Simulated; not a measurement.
## Molecular dynamics of H2S + H4N, charge +1

input.yaml

```yaml
crystal:
  periodic: [false, false, false]
  atoms:
    - { symbol: "N", position_ang: [-0.147972, -0.282232, -1.266065] }
    - { symbol: H, position_ang: [0.635086, -0.797605, -1.691492] }
    - { symbol: H, position_ang: [-0.275155, 0.609763, -1.763344] }
    - { symbol: H, position_ang: [0.070502, -0.097816, -0.230987] }
    - { symbol: H, position_ang: [-1.007013, -0.842579, -1.350654] }
    - { symbol: S, position_ang: [0.70848, 0.171068, 1.821246] }
    - { symbol: H, position_ang: [-0.400341, -0.24253, 2.480909] }
    - { symbol: H, position_ang: [0.416413, 1.48193, 2.000386] }
total_charge: 1
basis:
  gaussian: { orbitals: def2-SVP }
hamiltonian:
  xc: b3lyp
  dispersion: d4
md:
  timestep: 0.5
  n_steps: 100
  ensemble: nve
  temperature: 700.0
  initial_velocities: maxwell_boltzmann
  seed: 166062
scf:
  lower_state_search: "off"
```

Command:

```bash
$ dft run input.yaml --threads 1 --pin off --max-ram 2048MiB --backend cpu --events-out ev --progress --plain --runs-dir out
```

It starts from a relaxed structure.

Output, in part (step lines, the closing report, with atoms numbered from 0; the dipole of an ion depends on the origin):

```
md step     0: t =     0.00 fs  T =   700.0 K  F+E_penalty+E_count = -12412.93793510 eV  E_kin = 0.542892 eV  conserved = -12412.39504310 eV  (13 SCF iters)
[... lines left out ...]
Total energy: -12412.69103177 eV, -456.1579817933 hartree
Atom 0 at    -0.186566    -0.297078    -1.443179 Å, force    -0.636300     1.206330     0.966780 eV/Å
Atom 1 at     0.628234    -0.787905    -1.797797 Å, force     0.597292    -0.172930    -0.338149 eV/Å
Atom 2 at    -0.466767     0.487193    -2.131797 Å, force     0.310179    -1.359028     1.280451 eV/Å
Atom 3 at     0.072357     0.076692    -0.427529 Å, force    -0.495057    -0.394879    -1.274456 eV/Å
Atom 4 at    -0.930590    -1.022113    -1.312081 Å, force     0.211735     0.711213    -0.276982 eV/Å
Atom 5 at     0.719422     0.176971     1.900883 Å, force    -0.118237     0.146660     0.061411 eV/Å
Atom 6 at    -0.259255    -0.099595     2.795892 Å, force    -0.097628    -0.361578    -0.186210 eV/Å
Atom 7 at     0.583805     1.475432     2.246366 Å, force     0.228017     0.224213    -0.232845 eV/Å
Dipole moment:    -0.592983    -0.128615    -1.493267 e Å
```

The steps, from the saved trajectory:

```
time (fs)  T (K)  potential energy less start (eV)  conserved less start (meV/atom)
        0    700                             0.000                             0.00
      1.5    514                             0.147                             0.36
        3    330                             0.292                             0.59
      4.5    434                             0.208                             0.28
        6    479                             0.172                             0.14
      7.5    332                             0.290                             0.50
        9    349                             0.275                             0.34
     10.5    417                             0.222                             0.30
       12    426                             0.215                             0.30
     13.5    376                             0.254                             0.33
       15    300                             0.313                             0.33
     16.5    243                             0.358                             0.45
       18    333                             0.287                             0.26
     19.5    345                             0.276                             0.13
       21    169                             0.416                             0.53
     22.5    206                             0.386                             0.41
       24    350                             0.273                             0.19
     25.5    303                             0.309                             0.23
       27    168                             0.417                             0.58
     28.5    306                             0.307                             0.25
       30    382                             0.248                             0.15
     31.5    258                             0.346                             0.48
       33    284                             0.325                             0.36
     34.5    353                             0.271                             0.20
       36    296                             0.317                             0.45
     37.5    350                             0.274                             0.31
       39    390                             0.242                             0.23
     40.5    321                             0.297                             0.38
       42    318                             0.300                             0.42
     43.5    436                             0.206                             0.23
       45    440                             0.203                             0.20
     46.5    321                             0.298                             0.49
       48    359                             0.267                             0.30
     49.5    389                             0.244                             0.30
```

The run went to its last step. The conserved energy stayed within 0.6 meV per atom of its start (net change 0.31 meV per atom), so the integration is sound. A run of 0.05 ps of so small a system gives no equilibrium averages.

The same pairs are bonded in the first frame and the last. Pairs count as bonded within 1.25 times the sum of covalent radii (0.12 Å more for H–H).

Last frame:

```xyz
8
Properties=species:S:1:pos:R:3
N -0.187 -0.297 -1.443
H 0.628 -0.788 -1.798
H -0.467 0.487 -2.132
H 0.072 0.077 -0.427
H -0.931 -1.022 -1.312
S 0.719 0.177 1.901
H -0.259 -0.100 2.796
H 0.584 1.475 2.246
```

Time of the run: 2.7 min on 1 thread of Arm Neoverse N1 (shared host), peak memory 0.094 GiB.
